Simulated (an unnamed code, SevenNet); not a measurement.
Elastic constant C11 (GPa) of 30 elemental solids other than molecular ones, computed with the machine-learned potential SevenNet-l3i5 (trained on PBE and PBE+U data) and with r²SCAN in the unnamed code (PAW). The set holds measured phases with no doubt noted on the run or the magnetic state but for the caveats below. 5 more of the class have both values but aren't in it, for one of these reasons: built or high-temperature cells, doubts on the run or the magnetic state, unlike cells, values of zero, layered or molecular crystals. Solids without a value at one level (not run, failed, or a magnetic order lost), or held back for tests, aren't counted.

All rows, in order of the shift (worked out from unrounded values):

| solid | SevenNet-l3i5 | r²SCAN | shift (%) |
|---|---|---|---|
| bcc Ba | 18.9 | 12.9 | -31 |
| fcc Sr | 14.3 | 14.7 | +3.3 |
| fcc Pd | 204 | 213 | +4.1 |
| hcp Sc | 94.9 | 99.6 | +5.0 |
| fcc Cu | 182 | 202 | +11.0 |
| fcc Au | 154 | 172 | +11.4 |
| fcc Ag | 111 | 124 | +11.5 |
| fcc Pt | 295 | 329 | +11.6 |
| fcc Ca | 20.4 | 22.9 | +12.1 |
| double-hcp La | 36.6 | 42.7 | +16.7 |
| diamond-structure Si | 142 | 168 | +18.3 |
| hcp Tl | 27.3 | 33.4 | +23 |
| fcc Al | 105 | 132 | +26 |
| fcc Rh | 348 | 447 | +29 |
| fcc Pb | 37.9 | 50.5 | +33 |
| hcp Zr | 114 | 153 | +35 |
| body-centred tetragonal In | 40.4 | 54.6 | +35 |
| hcp Re | 476 | 643 | +35 |
| diamond-structure Ge | 92.5 | 127 | +37 |
| fcc Ir | 463 | 633 | +37 |
| diamond | 812 | 1112 | +37 |
| hcp Y | 55.5 | 76.9 | +39 |
| hcp Ti | 135 | 188 | +39 |
| hcp Mg | 51.6 | 72.2 | +40 |
| hcp Tc | 359 | 514 | +43 |
| hcp Os | 546 | 784 | +44 |
| hcp Ru | 408 | 609 | +49 |
| hcp Be | 226 | 338 | +50 |
| hcp Zn | 122 | 222 | +82 |
| hcp Cd | 61.0 | 128 | +111 |

The shift from SevenNet-l3i5 to r²SCAN has a median of +34 %, and eight in ten lie between +4.9 % and +49 %; r²SCAN is the larger in 29 of 30. Each level is at its own cell, so the shift holds the change of volume and shape too. For indium, SevenNet-l3i5 relaxes to a cell clearly more stretched along c than r²SCAN's, so that row compares two differently shaped cells.

The unnamed code's runs of these crystals have no spin polarisation. A magnetic state wasn't tried for fcc Pd, hcp Sc, fcc Pt, hcp Ti, hcp Y, fcc Rh with meta-GGA or hybrid levels, which favour moments.

Spin–orbit coupling is left out, also for the solids with elements from indium on (body-centred tetragonal In, fcc Pt, hcp Os, bcc Ba, double-hcp La, hcp Tl, fcc Ir, hcp Re, fcc Pb, fcc Au); its size isn't shown.

Each level is taken at its own relaxed cell. The unnamed code's density-functional and Hartree–Fock values are scalar-relativistic unless marked +SOC, with PAW data made under PBE.

The unnamed code is an electronic-structure program.
